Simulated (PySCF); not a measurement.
# A workflow on [BPH4]− (SMILES [BH2-]P), part 2 of 3

PySCF 2.14.0. Earlier steps stand in the parts before.

## Step 3: A single-point energy at NEVPT2(5,5)/jun-cc-pV(D+d)Z (run 3)

The input, calc.py:

```python
# [BH2-]P
from pyscf import gto, scf, mcscf, mrpt

molecule = gto.M(
    atom='''
B      0.071454    -0.969254    -0.098652
P      0.594096     0.948150    -0.119727
H     -1.086707    -1.327728     0.039881
H      0.988972    -1.768245    -0.002465
H     -0.562956     1.567369    -0.783925
H      0.151253     1.515828     1.194803
''',
    charge=-1,
    max_memory=1860,
    verbose=4,
    basis='jun-cc-pv(d+d)z',
    spin=1,
)

mf = scf.ROHF(molecule)
mf.kernel()

cas = mcscf.CASSCF(mf, 5, 5)
cas.fix_spin_(ss=0.75)
cas.natorb = True
cas.kernel()
e_pt2 = mrpt.NEVPT(cas).kernel()
e_final = cas.e_tot + e_pt2
print('E(%s) = %.9f' % ('NEVPT2', e_final))
mf.analyze()
```

Launch:

```console
OMP_NUM_THREADS=1 python calc.py
```

What it wrote:

```text
PySCF version 2.14.0

[INPUT] num. atoms = 6
[INPUT] num. electrons = 25
[INPUT] charge = -1
[INPUT] spin (= nelec alpha-beta = 2S) = 1
[INPUT] symmetry False subgroup None
[INPUT] Mole.unit = angstrom
[INPUT] Symbol           X                Y                Z      unit          X                Y                Z       unit  Magmom
[INPUT]  1 B      0.071454000000  -0.969254000000  -0.098652000000 AA    0.135028490505  -1.831624605139  -0.186425261641 Bohr   0.0
[INPUT]  2 P      0.594096000000   0.948150000000  -0.119727000000 AA    1.122678731700   1.791743825006  -0.226251239716 Bohr   0.0
[INPUT]  3 H     -1.086707000000  -1.327728000000   0.039881000000 AA   -2.053578607648  -2.509042287917   0.075364167574 Bohr   0.0
[INPUT]  4 H      0.988972000000  -1.768245000000  -0.002465000000 AA    1.868886224863  -3.341498771132  -0.004658174897 Bohr   0.0
[INPUT]  5 H     -0.562956000000   1.567369000000  -0.783925000000 AA   -1.063832660181   2.961898146133  -1.481403552200 Bohr   0.0
[INPUT]  6 H      0.151253000000   1.515828000000   1.194803000000 AA    0.285826745519   2.864499771947   2.257850442809 Bohr   0.0

nuclear repulsion = 43.7332243889361
number of shells = 18
number of NR pGTOs = 108
number of NR cGTOs = 65
basis = jun-cc-pv(d+d)z
ecp = {}

******** <class 'pyscf.scf.rohf.ROHF'> ********
method = ROHF
initial guess = minao
damping factor = 0
level_shift factor = 0
DIIS = <class 'pyscf.scf.diis.CDIIS'>
diis_start_cycle = 1
diis_space = 8
diis_damp = 0
SCF conv_tol = 1e-09
SCF conv_tol_grad = None
SCF max_cycles = 50
direct_scf = True
direct_scf_tol = 1e-13
num. doubly occ = 12  num. singly occ = 1
Set gradient conv threshold to 3.16228e-05
init E= -367.401053754181
  HOMO = -0.0386166712009217  LUMO = 0.0429893265744603  gap/eV = 2.22061
cycle= 1 E= -367.672530784112  delta_E= -0.271  |g|= 0.221  |ddm|=  1.4
  HOMO = 0.15644730907983  LUMO = 0.167674107127722  gap/eV = 0.30550
cycle= 2 E= -367.698774657553  delta_E= -0.0262  |g|= 0.103  |ddm|= 0.554
  HOMO = 0.112632282017334  LUMO = 0.165604360187741  gap/eV = 1.44144
cycle= 3 E= -367.704603290932  delta_E= -0.00583  |g|= 0.0443  |ddm|= 0.384
  HOMO = 0.1291439914157  LUMO = 0.166548120384469  gap/eV = 1.01782
cycle= 4 E= -367.705728520907  delta_E= -0.00113  |g|= 0.00934  |ddm|= 0.101
  HOMO = 0.130290865461312  LUMO = 0.16696339209543  gap/eV = 0.99791
cycle= 5 E= -367.705816801901  delta_E= -8.83e-05  |g|= 0.00549  |ddm|= 0.0644
  HOMO = 0.132369420272942  LUMO = 0.16716129604042  gap/eV = 0.94674
cycle= 6 E= -367.705843276992  delta_E= -2.65e-05  |g|= 0.00166  |ddm|= 0.0913
  HOMO = 0.132672129522123  LUMO = 0.167193509832164  gap/eV = 0.93937
cycle= 7 E= -367.705840527026  delta_E= 2.75e-06  |g|= 0.00143  |ddm|= 0.141
  HOMO = 0.132814759032628  LUMO = 0.167221685530179  gap/eV = 0.93626
cycle= 8 E= -367.705852100984  delta_E= -1.16e-05  |g|= 0.000568  |ddm|= 0.106
  HOMO = 0.13308473236348  LUMO = 0.167227750057243  gap/eV = 0.92908
cycle= 9 E= -367.705852696612  delta_E= -5.96e-07  |g|= 0.000113  |ddm|= 0.0137
  HOMO = 0.1331284601917  LUMO = 0.167228582112684  gap/eV = 0.92791
cycle= 10 E= -367.705852718507  delta_E= -2.19e-08  |g|= 3.34e-05  |ddm|= 0.0011
  HOMO = 0.133141454643412  LUMO = 0.167231936224237  gap/eV = 0.92765
cycle= 11 E= -367.705852719773  delta_E= -1.27e-09  |g|= 7.03e-06  |ddm|= 0.000373
  HOMO = 0.133141760430338  LUMO = 0.167231732910175  gap/eV = 0.92764
cycle= 12 E= -367.705852719909  delta_E= -1.36e-10  |g|= 3.02e-06  |ddm|= 0.00024
  HOMO = 0.133142006299771  LUMO = 0.167231679803467  gap/eV = 0.92763
Extra cycle  E= -367.705852719921  delta_E= -1.21e-11  |g|= 1.76e-06  |ddm|= 0.000117
converged SCF energy = -367.705852719921

******** <class 'pyscf.mcscf.mc1step.CASSCF'> ********
CAS (3e+2e, 5o), ncore = 10, nvir = 50
max_cycle_macro = 50
max_cycle_micro = 4
conv_tol = 1e-07
conv_tol_grad = None
orbital rotation max_stepsize = 0.02
orbital rotation threshold for CI restart = 0.01
augmented hessian ah_max_cycle = 30
augmented hessian ah_conv_tol = 1e-12
augmented hessian ah_linear dependence = 1e-14
augmented hessian ah_level shift = 1e-08
augmented hessian ah_start_tol = 2.5
augmented hessian ah_start_cycle = 3
augmented hessian ah_grad_trust_region = 3
kf_trust_region = 3
kf_interval = 4
ci_response_space = 4
ci_grad_trust_region = 3
with_dep4 0
natorb = True
canonicalization = True
sorting_mo_energy = False
ao2mo_level = 2
internal_rotation = False
******** <class 'pyscf.fci.addons.SpinPenaltyFCISolver'> ********
max. cycles = 50
conv_tol = 1e-08
davidson only = True
linear dependence = 1e-12
level shift = 0.001
max iter space = 12
nroots = 1
pspace_size = 400
spin = None
CASCI E = -367.705871258149  S^2 = 0.7500000
Set conv_tol_grad to 0.000316228
macro iter   1 ( 12 JK    3 micro), CASSCF E = -367.705928096931  dE = -5.68387825e-05  S^2 = 0.7500000
               |grad[o]|=0.000148  |grad[c]|=0.000584  |ddm|=0.00474  |maxRot[o]|=0.0736
macro iter   2 ( 12 JK    3 micro), CASSCF E = -367.706449887821  dE = -5.21790890e-04  S^2 = 0.7500000
               |grad[o]|=0.000473  |grad[c]|=0.0039  |ddm|=0.0228  |maxRot[o]|=0.148
macro iter   3 ( 21 JK    4 micro), CASSCF E = -367.712614639498  dE = -6.16475168e-03  S^2 = 0.7500000
               |grad[o]|=0.00252  |grad[c]|=0.0197  |ddm|=0.0394  |maxRot[o]|=0.299
macro iter   4 ( 21 JK    4 micro), CASSCF E = -367.718712679225  dE = -6.09803973e-03  S^2 = 0.7500000
               |grad[o]|=0.0114  |grad[c]|=0.0211  |ddm|=0.0317  |maxRot[o]|=0.274
macro iter   5 ( 21 JK    4 micro), CASSCF E = -367.723598567538  dE = -4.88588831e-03  S^2 = 0.7500000
               |grad[o]|=0.00857  |grad[c]|=0.0128  |ddm|=0.0229  |maxRot[o]|=0.199
macro iter   6 ( 21 JK    4 micro), CASSCF E = -367.729836848969  dE = -6.23828143e-03  S^2 = 0.7500000
               |grad[o]|=0.0101  |grad[c]|=0.00966  |ddm|=0.0175  |maxRot[o]|=0.241
macro iter   7 ( 18 JK    4 micro), CASSCF E = -367.730927025828  dE = -1.09017686e-03  S^2 = 0.7500000
               |grad[o]|=0.00929  |grad[c]|=0.00747  |ddm|=0.0139  |maxRot[o]|=0.143
macro iter   8 ( 17 JK    4 micro), CASSCF E = -367.731119991465  dE = -1.92965637e-04  S^2 = 0.7500000
               |grad[o]|=0.00693  |grad[c]|=0.0082  |ddm|=0.00267  |maxRot[o]|=0.0291
macro iter   9 ( 17 JK    4 micro), CASSCF E = -367.731358596784  dE = -2.38605319e-04  S^2 = 0.7500000
               |grad[o]|=0.00602  |grad[c]|=0.00493  |ddm|=0.00138  |maxRot[o]|=0.0302
macro iter  10 ( 17 JK    4 micro), CASSCF E = -367.731535337064  dE = -1.76740280e-04  S^2 = 0.7500000
               |grad[o]|=0.00485  |grad[c]|=0.0046  |ddm|=0.00118  |maxRot[o]|=0.0275
macro iter  11 ( 14 JK    4 micro), CASSCF E = -367.731659981666  dE = -1.24644602e-04  S^2 = 0.7500000
               |grad[o]|=0.00368  |grad[c]|=0.00366  |ddm|=0.00157  |maxRot[o]|=0.0231
macro iter  12 ( 17 JK    4 micro), CASSCF E = -367.731664357941  dE = -4.37627443e-06  S^2 = 0.7500000
               |grad[o]|=0.0025  |grad[c]|=0.00452  |ddm|=0.00188  |maxRot[o]|=0.00857
macro iter  13 ( 17 JK    4 micro), CASSCF E = -367.731663356786  dE =  1.00115506e-06  S^2 = 0.7500000
               |grad[o]|=0.00246  |grad[c]|=0.00469  |ddm|=0.00197  |maxRot[o]|=0.00366
macro iter  14 ( 21 JK    4 micro), CASSCF E = -367.731762116440  dE = -9.87596545e-05  S^2 = 0.7500000
               |grad[o]|=0.00239  |grad[c]|=0.00165  |ddm|=0.000684  |maxRot[o]|=0.048
macro iter  15 (  9 JK    3 micro), CASSCF E = -367.731768937266  dE = -6.82082606e-06  S^2 = 0.7500000
               |grad[o]|=0.000731  |grad[c]|=0.000192  |ddm|=0.000456  |maxRot[o]|=0.0133
macro iter  16 (  5 JK    1 micro), CASSCF E = -367.731769131541  dE = -1.94274264e-07  S^2 = 0.7500000
               |grad[o]|=0.000135  |grad[c]|=0.000146  |ddm|=6.56e-05  |maxRot[o]|=0.00245
macro iter  17 (  3 JK    1 micro), CASSCF E = -367.731769137256  dE = -5.71532155e-09  S^2 = 0.7500000
               |grad[o]|=2.96e-05  |grad[c]|=4.94e-05  |ddm|=2.74e-05  |maxRot[o]|=0.000264
1-step CASSCF converged in  17 macro (263 JK  59 micro) steps
CASSCF canonicalization
Natural occ [1.98150633 1.98063029 1.00000893 0.02156429 0.01629017]
Natural orbital (expansion on meta-Lowdin AOs) in CAS space
               #1        #2        #3        #4        #5
0 B 1s           0.00559  -0.00362   0.00108   0.00513  -0.00054
0 B 2s          -0.50831   0.06488  -0.09378  -0.62957   0.01400
0 B 3s           0.03448   0.01073  -0.04147   0.00716   0.01496
0 B 4s           0.01356   0.02408  -0.02880  -0.02725   0.01870
0 B 2px         -0.36123   0.28384   0.02690  -0.34500  -0.21716
0 B 2py         -0.16058  -0.58616   0.03483  -0.13652   0.67361
0 B 2pz         -0.02463   0.02134   0.89443  -0.05894  -0.01225
0 B 3px          0.02164  -0.00577   0.00917   0.05301   0.04102
0 B 3py          0.00902   0.03690   0.01374   0.02989  -0.14924
0 B 3pz         -0.00152  -0.00326   0.24677  -0.00979   0.00878
0 B 4px         -0.00227   0.01152   0.00548   0.00329   0.00085
0 B 4py          0.00383  -0.00107   0.00063   0.01251  -0.01927
0 B 4pz         -0.00318  -0.00070   0.18431  -0.01150   0.00438
0 B 3dxy        -0.00299  -0.02494   0.00206   0.02431   0.12762
0 B 3dyz        -0.00003  -0.00291   0.01475   0.00073   0.00321
0 B 3dz^2        0.02264   0.00751  -0.01658   0.03556  -0.01757
[... 41 lines of this table left out ...]
4 H 2px          0.00725   0.00603   0.01345  -0.00330   0.00816
4 H 2py         -0.00103   0.00252   0.00208  -0.00767   0.01522
4 H 2pz          0.00258   0.00241   0.00168   0.00022   0.00173
5 H 1s           0.05110   0.06272  -0.19488  -0.02672   0.01107
5 H 2s           0.00632   0.01142  -0.05492   0.00358  -0.00587
5 H 2px          0.00375   0.00214  -0.01030  -0.00363   0.00565
5 H 2py         -0.00057   0.00240  -0.00764  -0.00748   0.01067
5 H 2pz         -0.00661  -0.00488   0.01365   0.00159  -0.00543
<CAS-nat-orb|mo-hf>  11     8       -0.66261515
<CAS-nat-orb|mo-hf>  11     10       0.45314356
<CAS-nat-orb|mo-hf>  11     12       0.47275373
<CAS-nat-orb|mo-hf>  12     11       0.88706030
<CAS-nat-orb|mo-hf>  13     13       0.99995574
<CAS-nat-orb|mo-hf>  14     24      -0.48348699
<CAS-nat-orb|mo-hf>  14     25       0.47304813
<CAS-nat-orb|mo-hf>  15     23       0.43245333
CASSCF energy = -367.731769137256
CASCI E = -367.731769137256  E(CI) = -4.72134419966858  S^2 = 0.7500000

******** <class 'pyscf.mrpt.nevpt2.NEVPT'> ********
NEVPT2 (3e+2e, 5o), ncore = 10, nvir = 50
root = 0
Natural occ [1.98150633 1.98063029 1.00000893 0.02156429 0.01629017]
Natural orbital (expansion on meta-Lowdin AOs) in CAS space
               #1        #2        #3        #4        #5
0 B 1s           0.00559  -0.00362   0.00108   0.00513  -0.00054
0 B 2s          -0.50831   0.06488  -0.09378  -0.62957   0.01400
0 B 3s           0.03448   0.01073  -0.04147   0.00716   0.01496
0 B 4s           0.01356   0.02408  -0.02880  -0.02725   0.01870
0 B 2px         -0.36123   0.28384   0.02690  -0.34500  -0.21716
0 B 2py         -0.16058  -0.58616   0.03483  -0.13652   0.67361
0 B 2pz         -0.02463   0.02134   0.89443  -0.05894  -0.01225
0 B 3px          0.02164  -0.00577   0.00917   0.05301   0.04102
0 B 3py          0.00902   0.03690   0.01374   0.02989  -0.14924
0 B 3pz         -0.00152  -0.00326   0.24677  -0.00979   0.00878
0 B 4px         -0.00227   0.01152   0.00548   0.00329   0.00085
0 B 4py          0.00383  -0.00107   0.00063   0.01251  -0.01927
0 B 4pz         -0.00318  -0.00070   0.18431  -0.01150   0.00438
0 B 3dxy        -0.00299  -0.02494   0.00206   0.02431   0.12762
0 B 3dyz        -0.00003  -0.00291   0.01475   0.00073   0.00321
0 B 3dz^2        0.02264   0.00751  -0.01658   0.03556  -0.01757
[... 41 lines of this table left out ...]
4 H 2px          0.00725   0.00603   0.01345  -0.00330   0.00816
4 H 2py         -0.00103   0.00252   0.00208  -0.00767   0.01522
4 H 2pz          0.00258   0.00241   0.00168   0.00022   0.00173
5 H 1s           0.05110   0.06272  -0.19488  -0.02672   0.01107
5 H 2s           0.00632   0.01142  -0.05492   0.00358  -0.00587
5 H 2px          0.00375   0.00214  -0.01030  -0.00363   0.00565
5 H 2py         -0.00057   0.00240  -0.00764  -0.00748   0.01067
5 H 2pz         -0.00661  -0.00488   0.01365   0.00159  -0.00543
<CAS-nat-orb|mo-hf>  11     8       -0.66261515
<CAS-nat-orb|mo-hf>  11     10       0.45314356
<CAS-nat-orb|mo-hf>  11     12       0.47275373
<CAS-nat-orb|mo-hf>  12     11       0.88706030
<CAS-nat-orb|mo-hf>  13     13       0.99995574
<CAS-nat-orb|mo-hf>  14     24      -0.48348699
<CAS-nat-orb|mo-hf>  14     25       0.47304813
<CAS-nat-orb|mo-hf>  15     23       0.43245333
Sr    (-1)',   E = -0.01399415473323
Si    (+1)',   E = -0.00062821257847
Sijrs (0)  ,   E = -0.14450203331127
Sijr  (+1) ,   E = -0.01012630343324
Srsi  (-1) ,   E = -0.04397149241628
Srs   (-2) ,   E = -0.02469238581995
Sij   (+2) ,   E = -0.00067795198916
Sir   (0)' ,   E = -0.01901540678013
Nevpt2 Energy = -0.257607941061728
E(NEVPT2) = -367.989377078
**** SCF Summaries ****
Total Energy =                        -367.705852719921381
Nuclear Repulsion Energy =              43.733224388936051
One-electron Energy =                 -598.872542097641940
Two-electron Energy =                  187.433464988784550
Two-electron Coulomb Energy =          215.469774516804506
DFT Exchange-Correlation Energy =      -28.036309528019956
HOMO-LUMO gap [eV] =                     0.927627265004843
**** MO energy ****
                Roothaan           | alpha              | beta
MO #1   energy= -79.749282616322   | -79.749327215025   | -79.749238017619   occ= 2
MO #2   energy= -7.37507178707575  | -7.37877736803901  | -7.37136620608739  occ= 2
MO #3   energy= -7.28683537262516  | -7.28695179203672  | -7.28671895321348  occ= 2
MO #4   energy= -5.18154982442119  | -5.18173533723305  | -5.18136431161033  occ= 2
MO #5   energy= -5.18094491306252  | -5.18103947525304  | -5.18085035087152  occ= 2
MO #6   energy= -5.17946802012138  | -5.17952902991793  | -5.17940701032492  occ= 2
MO #7   energy= -0.630667335168117 | -0.6367299086804   | -0.624604757757391 occ= 2
MO #8   energy= -0.435481306979307 | -0.454034059261834 | -0.416928536891423 occ= 2
MO #9   energy= -0.306979977732396 | -0.312140431789331 | -0.301819518690527 occ= 2
MO #10  energy= -0.2789291701303   | -0.285308899313789 | -0.272549434118654 occ= 2
MO #11  energy= -0.233629236551722 | -0.239692127646435 | -0.227566339431737 occ= 2
MO #12  energy= -0.149714311046001 | -0.152229128346943 | -0.147199505100862 occ= 2
MO #13  energy= 0.133142006299771  | -0.0284962956701038 | 0.294780113195678  occ= 1
MO #14  energy= 0.167231679803467  | 0.16677255295663   | 0.167690838233384  occ= 0
MO #15  energy= 0.191375028578394  | 0.190604437758176  | 0.192145595670997  occ= 0
MO #16  energy= 0.202608314575122  | 0.199650888987282  | 0.205565937368915  occ= 0
[... 41 lines of this table left out ...]
MO #58  energy= 2.48216517399086   | 2.4808144500835    | 2.48351589789792   occ= 0
MO #59  energy= 2.75337929773613   | 2.7509928729207    | 2.75576572255152   occ= 0
MO #60  energy= 2.78523519531958   | 2.78300010690144   | 2.78747028373601   occ= 0
MO #61  energy= 4.51949917700469   | 4.51931715959488   | 4.51968119441345   occ= 0
MO #62  energy= 4.54650803493765   | 4.54603250690223   | 4.54698356296904   occ= 0
MO #63  energy= 4.5924222591452    | 4.59225852285274   | 4.59258599543796   occ= 0
MO #64  energy= 4.63916120675559   | 4.63874688996754   | 4.63957552354416   occ= 0
MO #65  energy= 4.66266597347055   | 4.66247223223622   | 4.66285971470694   occ= 0
 ** Mulliken pop on meta-lowdin orthogonal AOs  **
 ** Mulliken pop  **
pop of  0 B 1s            1.99993
pop of  0 B 2s            0.91717
pop of  0 B 3s            0.00457
pop of  0 B 4s            0.00325
pop of  0 B 2px           0.94245
pop of  0 B 2py           0.82000
pop of  0 B 2pz           0.81848
pop of  0 B 3px           0.00282
pop of  0 B 3py           0.00308
pop of  0 B 3pz           0.06345
pop of  0 B 4px           0.00059
pop of  0 B 4py           0.00024
pop of  0 B 4pz           0.03601
pop of  0 B 3dxy          0.00148
pop of  0 B 3dyz          0.00024
pop of  0 B 3dz^2         0.00177
pop of  0 B 3dxz          0.00028
pop of  0 B 3dx2-y2       0.00309
pop of  1 P 1s            1.99998
pop of  1 P 2s            1.99763
pop of  1 P 3s            1.54334
pop of  1 P 4s            0.00815
pop of  1 P 5s            0.00112
pop of  1 P 2px           1.99998
pop of  1 P 2py           1.99998
pop of  1 P 2pz           1.99997
pop of  1 P 3px           1.41055
pop of  1 P 3py           1.10652
pop of  1 P 3pz           0.92593
pop of  1 P 4px           0.01179
pop of  1 P 4py           0.00504
pop of  1 P 4pz           0.00498
pop of  1 P 5px           0.00024
pop of  1 P 5py           0.00044
pop of  1 P 5pz           0.00131
pop of  1 P 3dxy          0.00628
pop of  1 P 3dyz          0.00947
pop of  1 P 3dz^2         0.00574
pop of  1 P 3dxz          0.00548
pop of  1 P 3dx2-y2       0.00463
pop of  1 P 4dxy          0.00096
pop of  1 P 4dyz          0.00141
pop of  1 P 4dz^2         0.00096
pop of  1 P 4dxz          0.00092
pop of  1 P 4dx2-y2       0.00074
pop of  2 H 1s            1.06157
pop of  2 H 2s            0.00208
pop of  2 H 2px           0.00142
pop of  2 H 2py           0.00018
pop of  2 H 2pz           0.00016
pop of  3 H 1s            1.05952
pop of  3 H 2s            0.00167
pop of  3 H 2px           0.00089
pop of  3 H 2py           0.00070
pop of  3 H 2pz           0.00020
pop of  4 H 1s            1.07972
pop of  4 H 2s            0.00358
pop of  4 H 2px           0.00305
pop of  4 H 2py           0.00059
pop of  4 H 2pz           0.00073
pop of  5 H 1s            1.10192
pop of  5 H 2s            0.00540
pop of  5 H 2px           0.00078
pop of  5 H 2py           0.00056
pop of  5 H 2pz           0.00282
 ** Mulliken atomic charges  **
charge of    0B =     -0.61891
charge of    1P =     -0.05354
charge of    2H =     -0.06542
charge of    3H =     -0.06298
charge of    4H =     -0.08767
charge of    5H =     -0.11148

WARN: System has nonzero charge -1; the dipole moment is origin-dependent.
Location of origin: [0. 0. 0.]

Dipole moment(X, Y, Z, Debye): -1.56076,  1.62227,  1.02571
```

Wall time 14 s (1 thread of Arm Neoverse N1, shared host); peak memory 0.16 GiB.

[end of part 2 of 3]
